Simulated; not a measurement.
The input, for the program:

```yaml
crystal:
  periodic: [false, false, false]
  atoms:
    - {symbol: Al, position_ang: [0.000000, 0.000000, -0.155629]}
    - {symbol: H, position_ang: [0.000000, -0.504847, 2.522229]}
    - {symbol: H, position_ang: [0.000000, 0.504850, 2.522229]}
    - {symbol: H, position_ang: [0.000000, 2.016458, -0.439220]}
    - {symbol: H, position_ang: [0.000000, -2.016459, -0.439218]}
basis:
  gaussian: {orbitals: cc-pVDZ}
total_charge: 1
magnetization: {spin_polarized: true, initial_magnetization: 0}
correlation: {method: mp2, electrons: valence}
scf: {lower_state_search: full}
output: {forces: true}
```

```sh
$ dft run in.yaml --threads 1 --pin off --events-out ev --progress --plain --max-ram 2393MiB
```

Q: Roughly how long does this take on 1 thread of Arm Neoverse V2, shared host, and how much host memory?

A: 0.39 s wall and 0.07 GiB.

```
353 factors; integrals over basis functions are off by at most 1.4e-3 eV
mean field evaluation 1: about -6633.7661 eV, gradient 4.9e0 eV
mean field evaluation 2: about -6633.7649 eV, gradient 4.9e0 eV
mean field evaluation 4: about -6634.2055 eV, gradient 2.6e-1 eV
mean field evaluation 8: about -6634.2068 eV, gradient 9.5e-4 eV
mean field evaluation 16: about -6634.3398 eV, gradient 1.5e-2 eV
mean field evaluation 32: about -6634.3394 eV, gradient 1.0e-1 eV
mean field -6634.33978545 eV, -243.8074901984 hartree, gradient 2.1e-6 eV, S^2 0.473316; 4 other end points of the search recorded, 0 dependent functions left out
5 core orbitals not correlated: weight in the atoms' cores, before any rotation towards them, 1.000 or more for the frozen orbitals, at most 0.000 for the correlated occupied ones
reference -6634.33978545 eV, -243.8074901984 hartree; 3, 3 occupied and 30, 30 virtual orbitals, 353 factors
second order -1.93339126 eV of doubles, -0.00000000 eV of singles
the calculation of the forces begins
Total energy: -6636.27317671 eV, -243.8785410166 hartree
Atom 0 at     0.000000     0.000000    -0.155629 Å, force    -0.000000     0.000000    -0.753518 eV/Å
Atom 1 at     0.000000    -0.504847     2.522229 Å, force    -0.000000     4.333253    -0.192875 eV/Å
Atom 2 at     0.000000     0.504850     2.522229 Å, force     0.000000    -4.333253    -0.192875 eV/Å
Atom 3 at     0.000000     2.016458    -0.439220 Å, force     0.000000    -3.506261     0.569633 eV/Å
Atom 4 at     0.000000    -2.016459    -0.439218 Å, force    -0.000000     3.506261     0.569633 eV/Å
Dipole moment:     0.000000    -0.000000     0.032237 e Å
```

Forces (eV/Å):
```
Al   0.000  0.000 -0.754
H    0.000  4.333 -0.193
H    0.000 -4.333 -0.193
H    0.000 -3.506  0.570
H    0.000  3.506  0.570
```
